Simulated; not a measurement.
Volume per atom (Å³)

A. K (bcc, Im-3m)
B. Cs (bcc, Im-3m)

Computed with an electronic-structure code (plane waves, PAW), its PAW set soft_1. Each column's cells are at rest at that level. The structures are the rest points that the relaxations reached, not proven lowest.

```json
[
 {"system": "A", "PBE": "73.57", "r2SCAN (own geometry)": "76.49"},
 {"system": "B", "PBE": "116.48", "r2SCAN (own geometry)": "…"}
]
```

Question: Fill in the missing entries.

Answer: 
- B, r2SCAN (own geometry): 122.78

The program is a quantum-chemistry and plane-wave code.
